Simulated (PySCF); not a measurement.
Compound: C3H8P (charge +1).
Bonds: C1–C2 (double), C2–P3, P3–C4. Hydrogens: H5, H6 on C1; H7 on C2; H8, H9 on P3; H10, H11, H12 on C4.

Computed, not measured: PySCF, PBE0-D3(BJ)/def2-SVP geometry optimisation, gas phase.

Entries marked ? are missing. Bonds in one row agree within 0.01 Å.

```json
{"coordinate": "C1=C2", "value": "1.337 Å"}
{"coordinate": "C2–P3", "value": "?"}
{"coordinate": "P3–C4", "value": "?"}
{"coordinate": "C1–H5", "value": "1.095 Å"}
{"coordinate": "C1–H6", "value": "1.094 Å"}
{"coordinate": "C2–H7", "value": "1.096 Å"}
{"coordinate": "P3–H8, P3–H9", "value": "1.411 Å"}
{"coordinate": "C4–H10, C4–H11, C4–H12", "value": "1.100 Å"}
{"coordinate": "C2–C1–H5", "value": "123.2°"}
{"coordinate": "C2–C1–H6", "value": "120.2°"}
{"coordinate": "H5–C1–H6", "value": "116.6°"}
{"coordinate": "C1–C2–P3", "value": "122.2°"}
{"coordinate": "C1–C2–H7", "value": "?"}
{"coordinate": "P3–C2–H7", "value": "115.9°"}
{"coordinate": "C2–P3–C4", "value": "?"}
{"coordinate": "C2–P3–H8", "value": "110.4°"}
{"coordinate": "C2–P3–H9", "value": "108.4°"}
{"coordinate": "C4–P3–H8", "value": "?"}
{"coordinate": "C4–P3–H9", "value": "?"}
{"coordinate": "H8–P3–H9", "value": "105.4°"}
{"coordinate": "P3–C4–H10", "value": "109.2°"}
{"coordinate": "H10–C4–H11", "value": "110.0°"}
```

Q: Fill in the missing values.

A: 
- C2–P3 = 1.779 Å, drawn single (alkene CH carbon to phosphonium phosphorus); 0.02 Å below the sum of covalent radii, 1.80 Å.
- P3–C4 = 1.796 Å, drawn single (phosphonium phosphorus to sp3 carbon bound to phosphorus); 0.03 Å below the sum of covalent radii, 1.83 Å.
- C1–C2–H7 = 121.9°, at the alkene CH carbon; the outer atoms are 2.130 Å apart.
- C2–P3–C4 = 113.7°, at the phosphonium phosphorus; the outer atoms are 2.994 Å apart.
- C4–P3–H8 = 108.5°, at the phosphonium phosphorus; the outer atoms are 2.613 Å apart.
- C4–P3–H9 = 110.2°, at the phosphonium phosphorus; the outer atoms are 2.638 Å apart.

Radii are Cordero's, carbon taken as 0.76, 0.73 or 0.69 Å for four, three, and two or fewer neighbours.

Stationary, but not proved a minimum. Torsions: C1–C2–P3–C4 122°.

One conformer stands for the species.

Timing: the PBE0-D3(BJ)/def2-SVP geometry optimisation behind this (12 atoms in its input) took 12 s of wall time on one thread of Arm Neoverse V1, with a peak memory of 0.53 GiB. The host was shared, so the time is rough.
